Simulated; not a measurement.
Input file:

```yaml
crystal:
  periodic: [false, false, false]
  atoms:
    - {symbol: B, position_ang: [-3.014080, 0.000000, 0.000000]}
    - {symbol: H, position_ang: [-3.610813, 1.033571, 0.000000]}
    - {symbol: H, position_ang: [-3.610814, -1.033571, 0.000000]}
    - {symbol: H, position_ang: [-1.904080, 0.000000, 0.000000]}
    - {symbol: Br, position_ang: [0.522920, 0.000000, 0.000000]}
basis:
  gaussian: {orbitals: cc-pVDZ}
magnetization: {spin_polarized: false, initial_magnetization: 1}
correlation: {method: sc_nevpt2, electrons: outside_noble_gas, active_space: {window: {electrons: 3, orbitals: 3}, places: [1, 2]}}
accuracy: high
```

```sh
$ dft run in.yaml --threads 1 --pin off --events-out ev --progress --plain --max-ram 2393MiB
```

Problem. What does the program do with this input?

Solution. Refused. The input was made wrong on purpose (two definitions of the active space), so the run isn't a sound calculation of what was asked.
```
Error: invalid value for `correlation.active_space`: name one of window, places and ras
```

Time and hardware: the calculation behind this (5 atoms in its input) lasted 0.03 s of wall time on one thread of Intel Xeon 6975P-C. The host was shared, so the time is rough. The program was a development build.
